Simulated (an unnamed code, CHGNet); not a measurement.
For chalcopyrite AgAlSe2, the machine-learned potential CHGNet-r²SCAN (trained on r²SCAN data) gives:

* **lattice constant a**: 6.128 Å
* **lattice parameter c**: 10.353 Å
* **enthalpy of formation**: -0.757 eV/atom

What does r²SCAN (plane waves, PAW; the unnamed code) give for the same quantities?


- lattice constant a: 6.003 Å (drops by 2.0 %)
- lattice parameter c: 10.929 Å (rises by 5.6 %)
- formation enthalpy: -0.740 eV/atom (moves by +0.017 eV/atom)

Changes are worked out from the printed values.

Unless a cell is named, each level is at its own relaxed cell (CHGNet-r²SCAN 24.30, r²SCAN 24.61 Å³/atom).

Caveats: an element that serves as reference has a cell well above its measured volume (r²SCAN). The unnamed code's density-functional and Hartree–Fock values are scalar-relativistic unless marked +SOC, with PAW data made under PBE.
